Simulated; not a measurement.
Reaction: C2H5F (fluoroethane, SMILES CCF) → CH3 (SMILES [CH3], doublet) + CH2F (SMILES [CH2]F, doublet) (the C-C bond breaks)
Each species at its own B3LYP-D3(BJ)/def2-TZVP minimum.

Total energies in hartree. Radicals and triplets start from unrestricted determinants; spin-orbit coupling is neglected. Correlated methods leave the cores frozen. No relativity.

```csv
species,HF/cc-pVTZ,CCSD(T)/cc-pVTZ,HF/cc-pVQZ,CCSD(T)/cc-pVQZ,CCSD(T)/cc-pVDZ,CCSDT(Q)/cc-pVDZ
1: C2H5F (SMILES CCF),-178.14915,-178.80375,-178.16297,-178.86058,-178.61137,-178.61290
"2: CH3 (SMILES [CH3], doublet)",-39.57748,-39.76098,-39.58026,-39.77245,-39.71583,-39.71634
"3: CH2F (SMILES F[CH2], doublet)",-138.46090,-138.88721,-138.47244,-138.93090,-138.74304,-138.74414
```

Work out the bond dissociation energy (enthalpy at 298 K, B3LYP-D3(BJ) rigid-rotor harmonic-oscillator terms) in kcal/mol: take Hartree-Fock from cc-pVQZ, extrapolate the CCSD(T) correlation energy as X^-3 (X = 3, 4), and add CCSDT(Q) - CCSD(T) in cc-pVDZ. The further terms named in the bracket sum to -0.01030 hartree. 1 hartree = 627.51 kcal/mol.


Species 1: correlation (64·(-0.69761) - 27·(-0.65460))/37 = -0.72900; step -0.00153; E1 = -178.16297 + (-0.72900) + (-0.00153) = -178.89350
Species 2: correlation (64·(-0.19219) - 27·(-0.18350))/37 = -0.19853; step -0.00051; E2 = -39.58026 + (-0.19853) + (-0.00051) = -39.77930
Species 3: correlation (64·(-0.45846) - 27·(-0.42631))/37 = -0.48192; step -0.00110; E3 = -138.47244 + (-0.48192) + (-0.00110) = -138.95546
-1·E1 +1·E2 +1·E3 -0.01030 = 0.14844 hartree = 93.1 kcal/mol.
